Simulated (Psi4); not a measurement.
**C2H5NS (SMILES [H]/N=C(/C)S) at HF/3-21G**

What is the energy change on altering one bond length of C2H5NS at HF/3-21G? 

Program for the calculation: Psi4 1.11.

1 further run of the same task is left out (set aside as unsound or not needed).

### 1 The molecule

C2H5NS has 9 atoms, charge 0, and is taken as a singlet. As SMILES, `[H]/N=C(/C)S`. The coordinates come from a PBE0-D4/def2-TZVP relaxation. This is one conformer, not always the lowest.

Bond lengths: C1–C2 1.494 Å, C2–N3 1.262 Å, C2–S4 1.781 Å, C1–H5 1.093 Å, C1–H6 1.093 Å, C1–H7 1.089 Å, N3–H8 1.019 Å, S4–H9 1.342 Å. Some angles: C1–C2–N3 121.1°, C1–C2–S4 116.7°, N3–C2–S4 122.2°, C2–C1–H5 110.6°, C2–C1–H6 110.6°, C2–C1–H7 108.9°, C2–N3–H8 112.9°, C2–S4–H9 97.8°, H5–C1–H6 107.8°, H5–C1–H7 109.5°.

### 2 A single-point energy at HF/3-21G

Input file input.in:

```
memory 1600 MB

molecule {
  C      1.01988519     1.55581152    -0.63948332
  C     -0.08277000    -0.98775985    -0.10299007
  N      0.70203326    -2.93361084    -1.23682575
  S     -2.53506760    -1.11701711     2.19737354
  H      1.83152256     2.37217320     1.07487622
  H     -0.43709365     2.84914008    -1.32450904
  H      2.48820239     1.35814617    -2.06736038
  H     -0.21127138    -4.53874421    -0.69239565
  H     -2.60820000     1.35436671     2.75862220
  units bohr
  symmetry c1
  no_reorient
  no_com
}

set basis 3-21G
set reference rhf
set puream true
set e_convergence 1e-09
set d_convergence 1e-08
set scf_type pk

e_tot, wfn = energy("hf", return_wfn=True)
oeprop(wfn, "MULLIKEN_CHARGES", "DIPOLE", "QUADRUPOLE")
print_variables()
```

The run is started by

```bash
$ psi4 -i input.in -o input.out -n 1
```

input.out:

```text
[...]
  Running in c1 symmetry.
[...]
  Nuclear repulsion =  154.765681991797010
[...]
  Multiplicity = 1
[...]
  Nalpha       = 20
  Nbeta        = 20
[...]
    Number of basis functions: 50
[...]
   @RHF iter   1:  -527.76550140699487   -4.90890e-01   8.48038e-03 DIIS/ADIIS
[...]
   @RHF iter  12:  -527.87759233384338   -1.19371e-11   8.96413e-09 DIIS
[...]
    Orbital Energies [Eh]
    ---------------------
    Doubly Occupied:
       1A    -91.328416     2A    -15.486736     3A    -11.276117
       4A    -11.186848     5A     -8.930823     6A     -6.606126
       7A     -6.603871     8A     -6.600687     9A     -1.251547
      10A     -1.046718    11A     -0.983271    12A     -0.764294
      13A     -0.665743    14A     -0.612621    15A     -0.607785
      16A     -0.568889    17A     -0.485316    18A     -0.475915
      19A     -0.405193    20A     -0.369099
[...]
  @RHF Final Energy:  -527.87759233384338
   => Energetics <=
    Nuclear Repulsion Energy =            154.7656819917970097
    One-Electron Energy =               -1032.7745188813132700
    Two-Electron Energy =                 350.1312445556729358
    Total Energy =                       -527.8775923338432676
[...]
 Multipole Moments:
 ------------------------------------------------------------------------------------
     Multipole            Electronic (a.u.)      Nuclear  (a.u.)        Total (a.u.)
 ------------------------------------------------------------------------------------
 L = 1.  Multiply by 2.5417464519 to convert [e a0] to [Debye]
 Dipole X            :         28.8048304          -28.9609977           -0.1561673
 Dipole Y            :         32.4004573          -31.6041577            0.7962997
 Dipole Z            :        -21.4879285           21.7945894            0.3066609
 Magnitude           :                                                    0.8674804
 L = 2.  Multiply by 1.3450342976 to convert [e a0^2] to [Debye ang]
 Quadrupole XX       :       -155.5983846          129.1411584          -26.4572262
 Quadrupole XY       :        -44.4865300           44.8071493            0.3206193
[...]
  Mulliken Charges: (a.u.)
   Center  Symbol    Alpha    Beta     Spin     Total
       1     C     3.31138  3.31138  0.00000 -0.62276
       2     C     3.01725  3.01725  0.00000 -0.03450
       3     N     3.80582  3.80582  0.00000 -0.61164
       4     S     7.91405  7.91405  0.00000  0.17190
       5     H     0.38659  0.38659  0.00000  0.22682
       6     H     0.38654  0.38654  0.00000  0.22691
       7     H     0.36585  0.36585  0.00000  0.26830
       8     H     0.35121  0.35121  0.00000  0.29757
       9     H     0.46130  0.46130  0.00000  0.07739
   Total alpha = 20.00000, Total beta = 20.00000, Total charge =  0.00000
[...]
```

Wall time 1.4 s (1 thread of Intel Xeon 6975P-C (Granite Rapids), shared host); peak memory 0.19 GiB.

### 3 The distorted shape: energy and gradient at HF/3-21G

Input file job.dat:

```
memory 1600 MB

molecule {
  0 1
  C
  C 1 R2
  N 2 R3 1 A3
  S 2 R4 3 A4 1 D4
  H 1 R5 2 A5 3 D5
  H 1 R6 5 A6 2 D6
  H 1 R7 5 A7 6 D7
  H 3 R8 2 A8 1 D8
  H 4 R9 2 A9 3 D9

  R2 = 1.494251
  R3 = 1.262044
  A3 = 121.07247
  R4 = 2.6709
  A4 = 122.24245
  D4 = -179.99165
  R5 = 1.092752
  A5 = 110.60105
  D5 = -120.44911
  R6 = 1.092818
  A6 = 107.76417
  D6 = 120.99201
  R7 = 1.088853
  A7 = 109.48811
  D7 = 118.99761
  R8 = 1.018853
  A8 = 112.93399
  D8 = -179.99152
  R9 = 1.341658
  A9 = 97.75371
  D9 = -179.95637
  symmetry c1
}

set puream true
set e_convergence 1e-09
set d_convergence 1e-08
set scf_type pk

energy_value, wavefunction = gradient('scf/3-21G', return_wfn=True)
oeprop(wavefunction, 'WIBERG_LOWDIN_INDICES', 'LOWDIN_CHARGES', 'QUADRUPOLE', title='SCF')
```

The run is started by

```bash
$ psi4 -n 1 job.dat job.out
```

job.out, shortened:

```text
[...]
  Running in c1 symmetry.
[...]
  Nuclear repulsion =  132.842201472773382
[...]
  Multiplicity = 1
[...]
  Nalpha       = 20
  Nbeta        = 20
[...]
    Number of basis functions: 50
[...]
   @RHF iter   1:  -527.67605761367793   -1.06644e+00   8.54302e-03 DIIS/ADIIS
[...]
   @RHF iter  13:  -527.80367691700064   -3.63798e-12   7.70307e-09 DIIS
[...]
  @RHF Final Energy:  -527.80367691700064
   => Energetics <=
    Nuclear Repulsion Energy =            132.8422014727733824
    One-Electron Energy =                -989.0169694003285485
    Two-Electron Energy =                 328.3710910105545508
    Total Energy =                       -527.8036769170006437
[...]
  -Total Gradient:
     Atom            X                  Y                   Z
    ------   -----------------  -----------------  -----------------
       1        0.000046346615    -0.031969019583     0.018049514106
       2       -0.000025582914     0.050588334368    -0.026164901620
       3        0.000009842481    -0.090188997736    -0.003175646930
       4        0.000003099734     0.056504665105     0.018754010209
       5        0.005695040994     0.003068648415    -0.002939124285
       6       -0.005733108469     0.003051055799    -0.002951082540
       7        0.000000517555    -0.004330593453    -0.007473476533
       8       -0.000003582586     0.014545279605    -0.001451967465
       9        0.000007426589    -0.001269372511     0.007352675058
[...]
 Multipole Moments:
 ------------------------------------------------------------------------------------
     Multipole            Electronic (a.u.)      Nuclear  (a.u.)        Total (a.u.)
 ------------------------------------------------------------------------------------
 L = 1.  Multiply by 2.5417464519 to convert [e a0] to [Debye]
 Dipole X            :          0.0009696           -0.0017245           -0.0007549
 Dipole Y            :          1.1730313           -1.8410766           -0.6680452
 Dipole Z            :          4.0570022           -5.1920912           -1.1350890
 Magnitude           :                                                    1.3170847
 L = 2.  Multiply by 1.3450342976 to convert [e a0^2] to [Debye ang]
 Quadrupole XX       :        -31.7654684            5.5655928          -26.1998756
 Quadrupole XY       :         -0.0268934            0.0250289           -0.0018645
[...]
```

It took 1.5 s on 1 thread of Intel Xeon 6975P-C (Granite Rapids), shared host; peak memory 0.19 GiB.

### 4 Results

Level: HF/3-21G.

| quantity | value |
| --- | --- |
| first shape: total energy | -527.87759 Eh |
| first shape: dipole moment | 2.20 D |
| first shape: HOMO energy | -10.04 eV |
| first shape: LUMO energy | 4.47 eV |
| first shape: HOMO–LUMO gap | 14.52 eV |
| distorted shape: total energy | -527.80368 Eh |
| distorted shape: dipole moment | 3.35 D |
| distorted shape: HOMO energy | -9.24 eV |
| distorted shape: LUMO energy | 0.50 eV |
| distorted shape: HOMO–LUMO gap | 9.74 eV |
| distorted shape: largest force on an atom | 4.641 eV/Å |
| energy change with the C2–S4 bond stretched from 1.781 to 2.671 Å | 2.011 eV |

One bond (distorted shape) is far stretched, which a spin-restricted single reference describes badly; a broken-symmetry solution may lie lower. With the C2–S4 bond stretched from 1.781 to 2.671 Å the energy rises by 2.01 eV (194 kJ/mol). The first shape isn't relaxed at this level, so the change isn't measured from a minimum. A restricted reference can't describe the breaking bond well at this length. Mulliken charges (first shape) run from -0.62 on C1 to +0.30 on H8; they depend strongly on the basis.
